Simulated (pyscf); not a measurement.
Optimised with ωB97X-D3(BJ)/def2-SVP in PySCF.

For `[Cl][CH2][CH2][AlH][Cl]` → `[Cl][AlH][Cl]` + `[CH2]=[CH2]`, an elimination (singlet surface; C–Cl, Al–C broken, Al–Cl formed), PBE/def2-TZVP gives ΔE‡ = -0.7 kcal/mol and ΔE = -11.0 kcal/mol (zero: the reactant's lowest minimum found). In which direction and how far do r²SCAN/def2-TZVP, PBE0-D3(BJ)/def2-TZVP, ωB97M-D3(BJ)/def2-TZVP move these?

r²SCAN: ΔE‡ = -1.3 kcal/mol, ΔE = -11.0 kcal/mol; PBE0-D3(BJ): ΔE‡ = 1.1 kcal/mol, ΔE = -7.5 kcal/mol; ωB97M-D3(BJ): ΔE‡ = 1.7 kcal/mol, ΔE = -12.5 kcal/mol. PBE's barrier lies among them. Its reaction energy lies among theirs. On the product side the descent ends in a bound adduct, 15.0 kcal/mol under the separated species and 25.6 kcal/mol under the saddle at ωB97X-D3(BJ)/def2-TZVP. At PBE, r²SCAN the saddle geometry lies under the reactant; that is no barrier but a single point on another level's saddle; such a level's own saddle, if it has one, lies nearer that side and is low. What is counted as formed (Al–Cl) is already present as a longer contact within the reactant molecule. Cl–CH₂–CH₂–AlH–Cl is closed by a dative Al–Cl contact. Cl–CH₂–CH₂–AlH–Cl lies 47.1 kcal/mol over its isomer H₃C–CH₂–Al(Cl)–Cl (electronic energy, ωB97M-D3(BJ)/def2-TZVP). This is the saddle that the search found; another between the same sides may lie lower.
